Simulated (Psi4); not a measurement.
**BNH6 (SMILES [BH3-][NH3+]) at r2SCAN/def2-TZVP**

What is the vertical singlet–triplet gap of BNH6 at r2SCAN/def2-TZVP? 

The results are computed with Psi4 1.11.

1 further run of the same task is left out (set aside as unsound or not needed).

**1. The molecule**

BNH6 has 8 atoms, charge 0, and is taken as a singlet. As SMILES, `[BH3-][NH3+]`. The shape is that of a PBE0-D4/def2-TZVP optimisation.

Bond lengths: B1–N2 1.639 Å, B1–H3 1.212 Å, B1–H4 1.212 Å, B1–H5 1.212 Å, N2–H6 1.015 Å, N2–H7 1.015 Å, N2–H8 1.015 Å. Some angles: B1–N2–H6 110.9°, B1–N2–H7 110.9°, B1–N2–H8 110.9°, N2–B1–H3 105.3°, N2–B1–H4 105.3°, N2–B1–H5 105.3°, H6–N2–H7 108.0°, H6–N2–H8 108.0°, H7–N2–H8 108.0°, H3–B1–H4 113.3°.

**2. Energy and gradient at r2SCAN/def2-TZVP**

calc.dat reads:

```
memory 1.6 GB

molecule system {
  0 1
  B
  N 1 1.638759
  H 1 1.212228 2 105.26546
  H 1 1.212215 3 113.3285 2 -114.50882
  H 1 1.212161 4 113.33218 3 130.97902
  H 2 1.01489 1 110.90891 5 59.9411
  H 2 1.014951 6 107.99025 1 121.72399
  H 2 1.014915 6 107.99934 7 116.54912
  units angstrom
  symmetry c1
  no_reorient
  no_com
}

set basis def2-TZVP
set puream true
set e_convergence 1e-09
set d_convergence 1e-08
set scf_type pk
set dft_radial_points 99
set dft_spherical_points 590

e_tot, wfn = gradient('r2scan', return_wfn=True)
oeprop(wfn, 'QUADRUPOLE', 'WIBERG_LOWDIN_INDICES', 'MAYER_INDICES')
```

Run with:

```console
$ psi4 -n 1 calc.dat calc.out
```

calc.out:

```text
[...]
  Running in c1 symmetry.
[...]
  Nuclear repulsion =   40.754556459560874
[...]
  Multiplicity = 1
[...]
  Nalpha       = 9
  Nbeta        = 9
[...]
    Number of basis functions: 98
[...]
   @RKS iter   1:   -82.83838106950492   -2.18487e-01   8.54159e-03 DIIS/ADIIS
[...]
   @RKS iter  10:   -83.18702813874798   -4.46221e-12   8.67943e-10 DIIS
[...]
    Orbital Energies [Eh]
    ---------------------
    Doubly Occupied:
       1A    -14.239522     2A     -6.551252     3A     -0.918710
       4A     -0.520125     5A     -0.520095     6A     -0.481905
       7A     -0.327878     8A     -0.246638     9A     -0.246625
[...]
  @RKS Final Energy:   -83.18702813874798
   => Energetics <=
    Nuclear Repulsion Energy =             40.7545564595608738
    One-Electron Energy =                -191.1599182512812263
    Two-Electron Energy =                  80.3810051746070258
    DFT Exchange-Correlation Energy =     -13.1626715216346675
    Empirical Dispersion Energy =           0.0000000000000000
    VV10 Nonlocal Energy =                  0.0000000000000000
    Total Energy =                        -83.1870281387479764
[...]
  -Total Gradient:
     Atom            X                  Y                   Z
    ------   -----------------  -----------------  -----------------
       1       -0.000019880657    -0.000014001749     0.003505870403
       2        0.000033299351    -0.000039610846    -0.000628304885
       3        0.000000372139     0.000413850208    -0.000212724220
       4        0.000355489587    -0.000200261170    -0.000208223537
       5       -0.000334941298    -0.000197631200    -0.000201356554
       6       -0.000012051983     0.000851398637    -0.000712640817
       7        0.000701153840    -0.000403664146    -0.000688515009
       8       -0.000723205550    -0.000410562523    -0.000705060343
[...]
 Multipole Moments:
 ------------------------------------------------------------------------------------
     Multipole            Electronic (a.u.)      Nuclear  (a.u.)        Total (a.u.)
 ------------------------------------------------------------------------------------
 L = 1.  Multiply by 2.5417464519 to convert [e a0] to [Debye]
 Dipole X            :         -0.0001011            0.0000174           -0.0000836
 Dipole Y            :         -0.0000435            0.0000386           -0.0000049
 Dipole Z            :          1.6433311            0.5120470            2.1553781
 Magnitude           :                                                    2.1553781
 L = 2.  Multiply by 1.3450342976 to convert [e a0^2] to [Debye ang]
 Quadrupole XX       :        -24.1750976           12.1402779          -12.0348197
 Quadrupole XY       :         -0.0000950            0.0002923            0.0001972
[...]
```

It took 44 s on 1 thread of Intel Xeon Platinum 8488C (Sapphire Rapids), shared host; peak memory 0.86 GiB.

**3. The triplet, same level**

calc.py reads:

```python
import psi4

psi4.set_memory(1600000000)
psi4.set_num_threads(1)
psi4.set_output_file('psi4.out', False)

mol = psi4.geometry("""
0 3
B
N 1 1.638759
H 1 1.212228 2 105.26546
H 1 1.212215 3 113.3285 2 -114.50882
H 1 1.212161 4 113.33218 3 130.97902
H 2 1.01489 1 110.90891 5 59.9411
H 2 1.014951 6 107.99025 1 121.72399
H 2 1.014915 6 107.99934 7 116.54912
symmetry c1
no_reorient
no_com
""")

psi4.set_options({
    'basis': 'def2-TZVP',
    'reference': 'uks',
    'puream': True,
    'e_convergence': 1e-09,
    'd_convergence': 1e-08,
    'scf_type': 'pk',
    'dft_radial_points': 99,
    'dft_spherical_points': 590,
    'maxiter': 100,
})

e_tot, wfn = psi4.gradient("r2scan", return_wfn=True)
psi4.oeprop(wfn, "WIBERG_LOWDIN_INDICES", "MULLIKEN_CHARGES", "QUADRUPOLE")
print('gradient / Eh bohr^-1')
print(e_tot.np.round(6))
print(f'energy = {wfn.energy():.10f} Eh')
for k, v in sorted(psi4.core.scalar_variables().items()):
    print(f'{k:45s} {v:18.10f}')
```

Run with:

```console
$ python calc.py
```

psi4.out, cut to the lines that bear on the results:

```text
[...]
  Running in c1 symmetry.
[...]
  Nuclear repulsion =   40.754556459560874
[...]
  Multiplicity = 3
[...]
  Nalpha       = 10
  Nbeta        = 8
[...]
    Number of basis functions: 98
[...]
   @UKS iter   1:   -82.51526141882282    1.04632e-01   9.15743e-03 DIIS/ADIIS
[...]
   @UKS iter  20:   -82.93980135019441   -1.27898e-12   4.56564e-09 DIIS
[...]
   @S^2 Observed:                2.008458560E+00
[...]
  @UKS Final Energy:   -82.93980135019441
   => Energetics <=
    Nuclear Repulsion Energy =             40.7545564595608738
    One-Electron Energy =                -190.1700212953144273
    Two-Electron Energy =                  79.5030105850495090
    DFT Exchange-Correlation Energy =     -13.0273470994903917
    Empirical Dispersion Energy =           0.0000000000000000
    VV10 Nonlocal Energy =                  0.0000000000000000
    Total Energy =                        -82.9398013501944149
[...]
  -Total Gradient:
     Atom            X                  Y                   Z
    ------   -----------------  -----------------  -----------------
       1        0.062661828279    -0.036147863596    -0.063031223069
       2       -0.005196767337     0.003014769524     0.051159211989
       3       -0.030811829401    -0.006626262866     0.006847556592
       4       -0.023350795182     0.013462679095     0.029803597124
       5       -0.009658475850     0.029986766534     0.006850304974
       6        0.002452495365     0.027034282149    -0.009928447705
       7        0.026124730363    -0.015119319553    -0.011555327210
       8       -0.022210528007    -0.015606962743    -0.009926506268
[...]
 Multipole Moments:
 ------------------------------------------------------------------------------------
     Multipole            Electronic (a.u.)      Nuclear  (a.u.)        Total (a.u.)
[...]
  Mulliken Charges: (a.u.)
   Center  Symbol    Alpha    Beta     Spin     Total
       1     B     3.42239  2.38047  1.04193 -0.80286
       2     N     3.00154  3.64274 -0.64120  0.35572
       3     H     0.48670  0.39290  0.09381  0.12040
       4     H     0.56515  0.18442  0.38073  0.25042
       5     H     0.48662  0.39308  0.09355  0.12030
       6     H     0.67728  0.33783  0.33945 -0.01510
       7     H     0.68283  0.33077  0.35206 -0.01360
       8     H     0.67748  0.33780  0.33968 -0.01528
   Total alpha = 10.00000, Total beta =  8.00000, Total charge =  0.00000
[...]
```

The script printed:

```text
gradient / Eh bohr^-1
[[ 0.062662 -0.036148 -0.063031]
 [-0.005197  0.003015  0.051159]
 [-0.030812 -0.006626  0.006848]
 [-0.023351  0.013463  0.029804]
 [-0.009658  0.029987  0.00685 ]
 [ 0.002452  0.027034 -0.009928]
 [ 0.026125 -0.015119 -0.011555]
 [-0.022211 -0.015607 -0.009927]]
energy = -82.9398013502 Eh
CURRENT ENERGY                                    -82.9398013502
CURRENT REFERENCE ENERGY                          -82.9398013502
DD SOLVATION ENERGY                                 0.0000000000
DFT FUNCTIONAL TOTAL ENERGY                       -82.9398013502
DFT TOTAL ENERGY                                  -82.9398013502
DFT VV10 ENERGY                                     0.0000000000
DFT XC ENERGY                                     -13.0273470995
GRID ELECTRONS ALPHA                                9.9999994900
GRID ELECTRONS BETA                                 7.9999999438
GRID ELECTRONS TOTAL                               17.9999994339
NUCLEAR REPULSION ENERGY                           40.7545564596
ONE-ELECTRON ENERGY                              -190.1700212953
PCM POLARIZATION ENERGY                             0.0000000000
PE ENERGY                                           0.0000000000
SCF ITERATION ENERGY                              -82.9398013502
SCF ITERATIONS                                     20.0000000000
SCF TOTAL ENERGY                                  -82.9398013502
TWO-ELECTRON ENERGY                                79.5030105850
XC GRID RADIAL POINTS                              99.0000000000
XC GRID SPHERICAL POINTS                          590.0000000000
XC GRID TOTAL POINTS                           445563.0000000000
```

It took 1.8 min on 1 thread of Intel Xeon Platinum 8488C (Sapphire Rapids), shared host; peak memory 0.86 GiB.

**4. Outcome**

At r2SCAN/def2-TZVP:

| quantity | value |
| --- | --- |
| singlet: total energy | -83.18703 Eh |
| singlet: dipole moment | 5.48 D |
| singlet: HOMO energy | -6.71 eV |
| singlet: LUMO energy | -0.03 eV |
| singlet: HOMO–LUMO gap | 6.69 eV |
| singlet: largest force on an atom | 0.180 eV/Å |
| triplet: total energy | -82.93980 Eh |
| triplet: dipole moment | 1.33 D |
| triplet: HOMO energy (highest over α and β) | -1.50 eV |
| triplet: ⟨S²⟩ | 2.008 |
| triplet: largest force on an atom | 4.934 eV/Å |
| vertical energy of the triplet above the singlet | 6.727 eV |

In words: At this shape the triplet lies 6.73 eV (155 kcal/mol) above the singlet.
